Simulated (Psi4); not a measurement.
# C2H3N2 (SMILES C=NC=[N]) at UMP3/aug-cc-pVDZ

What is the vertical electron affinity of C2H3N2 at UMP3/aug-cc-pVDZ? 

The results are computed with Psi4 1.11.

## Step 1: The system as given

The species is C2H3N2 (7 atoms), meant as a doublet with charge 0. SMILES: `C=NC=[N]`. The coordinates come from a GFN2-xTB relaxation.

Bond lengths: C1–N2 1.254 Å, N2–C3 1.397 Å, C3–N4 1.222 Å, C1–H5 1.081 Å, C1–H6 1.095 Å, C3–H7 1.113 Å. Angles: C1–N2–C3 122.0°, N2–C3–N4 129.0°, N2–C1–H5 117.6°, N2–C1–H6 125.4°, N2–C3–H7 113.1°, N4–C3–H7 117.9°, H5–C1–H6 117.0°.

## Step 2: A single-point energy at UMP3/aug-cc-pVDZ

job.in

```
memory 1600 mb

molecule {
  0 2
  C     -0.406480     1.078960     0.059060
  N     -0.528610    -0.046190    -0.480980
  C      0.308860    -1.117000    -0.158110
  N      0.266900    -2.271830    -0.554750
  H     -1.092100     1.857480    -0.244310
  H      0.337290     1.340230     0.819160
  H      1.114130    -0.841650     0.559940
  units angstrom
  symmetry c1
  no_reorient
  no_com
}

set globals {
  basis aug-cc-pVDZ
  reference uhf
  puream true
  e_convergence 1e-09
  d_convergence 1e-08
  scf_type pk
  num_frozen_docc 4
  maxiter 200
  mp_type conv
}

energy_value = energy('mp3')
print_variables()
```

On the command line:

```sh
$ psi4 job.in job.out -n 1
```

job.out:

```text
[...]
  Running in c1 symmetry.
[...]
  Nuclear repulsion =   99.232590382461737
[...]
  Multiplicity = 2
[...]
  Nalpha       = 15
  Nbeta        = 14
[...]
    Number of basis functions: 119
[...]
   @UHF iter   1:  -186.17266831333257   -9.09820e-01   3.58855e-03 ADIIS/DIIS
[...]
   @UHF iter  24:  -186.33352095466344   -1.00613e-11   5.88335e-09 DIIS
[...]
   @S^2 Observed:                1.099030490E+00
[...]
    Orbital Energies [Eh]
    ---------------------
    Alpha Occupied:
       1A    -15.621283     2A    -15.611205     3A    -11.306607
       4A    -11.306499     5A     -1.320591     6A     -1.246820
       7A     -0.913676     8A     -0.786563     9A     -0.717644
      10A     -0.658346    11A     -0.588665    12A     -0.577679
      13A     -0.501529    14A     -0.478048    15A     -0.428679
    Alpha Virtual:
      16A      0.030108    17A      0.044474    18A      0.059565
      19A      0.062904    20A      0.096055    21A      0.096931
      22A      0.107946    23A      0.143882    24A      0.153464
      25A      0.153648    26A      0.164928    27A      0.192543
[...]
  @UHF Final Energy:  -186.33352095466344
   => Energetics <=
    Nuclear Repulsion Energy =             99.2325903824617370
    One-Electron Energy =                -447.8943386026443250
    Two-Electron Energy =                 162.3282272655191321
    Total Energy =                       -186.3335209546634417
  UHF NO Occupations:
  HONO-2 :   13  A 1.9616068
  HONO-1 :   14  A 1.8640406
[...]
 Multipole Moments:
 ------------------------------------------------------------------------------------
     Multipole            Electronic (a.u.)      Nuclear  (a.u.)        Total (a.u.)
 ------------------------------------------------------------------------------------
 L = 1.  Multiply by 2.5417464519 to convert [e a0] to [Debye]
 Dipole X            :          4.2412449           -3.8897556            0.3514894
 Dipole Y            :         27.9625312          -26.6419636            1.3205675
 Dipole Z            :         13.4348164          -12.6793442            0.7554722
 Magnitude           :                                                    1.5614678
[...]
	SCS-MP2 Total Energy (a.u.)        :  -186.85812941670986
	SOS-MP2 Total Energy (a.u.)        :  -186.85191281964248
[...]
	SOS-PI-MP2 Total Energy (a.u.)     :  -186.89178911694856
[...]
	MP2 Total Energy (a.u.)            :  -186.87056261084467
[...]
	SCS-MP3 Total Energy (a.u.)        :  -186.86641589067489
[...]
	MP3 Total Energy (a.u.)            :  -186.90370850670473
[...]
```

Run time: 78 s. Hardware: 1 thread of Intel Xeon Platinum 8259CL at 2.50GHz (Skylake/Cascade Lake), shared host; peak memory 1.5 GiB.

## Step 3: The singlet anion

calc.py

```python
import psi4

psi4.set_memory(1600000000)
psi4.set_num_threads(1)
psi4.core.set_output_file('output.dat', False)

m = psi4.geometry("""
-1 1
C
N 1 1.254002
C 2 1.397224 1 121.98827
N 3 1.221768 2 128.96105 1 176.31877
H 1 1.080834 2 117.6214 3 179.94431
H 1 1.095083 5 116.98841 2 -179.75591
H 3 1.113496 4 117.8996 2 -179.85563
symmetry c1
""")

psi4.set_options({
    'reference': 'rhf',
    'puream': True,
    'e_convergence': 1e-09,
    'd_convergence': 1e-08,
    'scf_type': 'pk',
    'num_frozen_docc': 4,
    'mp_type': 'conv',
})

result, w = psi4.energy("mp3/aug-cc-pVDZ", return_wfn=True)
print('E =', round(result, 9))
```

On the command line:

```sh
$ python calc.py
```

output.dat:

```text
[...]
  Running in c1 symmetry.
[...]
  Nuclear repulsion =   99.232589015043288
[...]
  Multiplicity = 1
[...]
  Nalpha       = 15
  Nbeta        = 15
[...]
    Number of basis functions: 119
[...]
   @RHF iter   1:  -186.05799829115551   -7.95150e-01   5.41076e-03 DIIS/ADIIS
[...]
   @RHF iter  17:  -186.30597427701676   -6.02540e-12   4.86571e-09 DIIS
[...]
    Orbital Energies [Eh]
    ---------------------
    Doubly Occupied:
       1A    -15.397174     2A    -15.272358     3A    -11.108699
       4A    -11.044917     5A     -1.069585     6A     -0.914694
       7A     -0.694561     8A     -0.558128     9A     -0.469959
      10A     -0.429100    11A     -0.321421    12A     -0.269798
      13A     -0.231148    14A     -0.155115    15A     -0.080966
[...]
  @RHF Final Energy:  -186.30597427701676
   => Energetics <=
    Nuclear Repulsion Energy =             99.2325890150432883
    One-Electron Energy =                -455.0418810986978997
    Two-Electron Energy =                 169.5033178066378525
    Total Energy =                       -186.3059742770167588
[...]
 Multipole Moments:
 ------------------------------------------------------------------------------------
     Multipole            Electronic (a.u.)      Nuclear  (a.u.)        Total (a.u.)
 ------------------------------------------------------------------------------------
 L = 1.  Multiply by 2.5417464519 to convert [e a0] to [Debye]
 Dipole X            :          0.0355241           -0.1005552           -0.0650310
 Dipole Y            :          0.7542485           -0.1187433            0.6355053
 Dipole Z            :          1.6124739           -4.2195093           -2.6070353
 Magnitude           :                                                    2.6841627
[...]
	SCS-MP2 Total Energy (a.u.)        :  -186.91229532664332
	SOS-MP2 Total Energy (a.u.)        :  -186.90409641153499
[...]
	SOS-PI-MP2 Total Energy (a.u.)     :  -186.95010580649796
[...]
	MP2 Total Energy (a.u.)            :  -186.92869315685991
[...]
	SCS-MP3 Total Energy (a.u.)        :  -186.91606334873296
[...]
	MP3 Total Energy (a.u.)            :  -186.94376524521851
[...]
```

The script printed:

```text
E = -186.943765245
```

Wall time 36 s (1 thread of Intel Xeon Platinum 8259CL at 2.50GHz (Skylake/Cascade Lake), shared host); peak memory 1.5 GiB.

## Step 4: Summary of results

At UMP3/aug-cc-pVDZ, 4 core orbitals frozen:

| quantity | value |
| --- | --- |
| doublet C2H3N2: total energy | -186.90371 Eh |
| doublet C2H3N2: HOMO energy (Hartree–Fock orbitals) (highest over α and β) | -11.27 eV |
| doublet C2H3N2: LUMO energy (Hartree–Fock orbitals) (lowest over α and β) | 0.80 eV |
| doublet C2H3N2: correlation energy (4 core orbitals frozen) | -570.2 mEh |
| doublet C2H3N2: ⟨S²⟩ of the reference determinant | 1.099 |
| singlet anion: total energy | -186.94377 Eh |
| singlet anion: HOMO energy (Hartree–Fock orbitals) | -2.20 eV |
| singlet anion: LUMO energy (Hartree–Fock orbitals) | 3.57 eV |
| singlet anion: HOMO–LUMO gap (to an unbound level, set by the basis) | 5.78 eV |
| singlet anion: correlation energy (4 core orbitals frozen) | -637.8 mEh |
| vertical electron affinity (to the singlet anion) | 1.090 eV |

**Reading.** At fixed nuclei the extra electron is bound by 1.09 eV (105 kJ/mol). ⟨S²⟩ (doublet C2H3N2) is 1.10 where a pure doublet has 0.75: the reference is spin-contaminated.
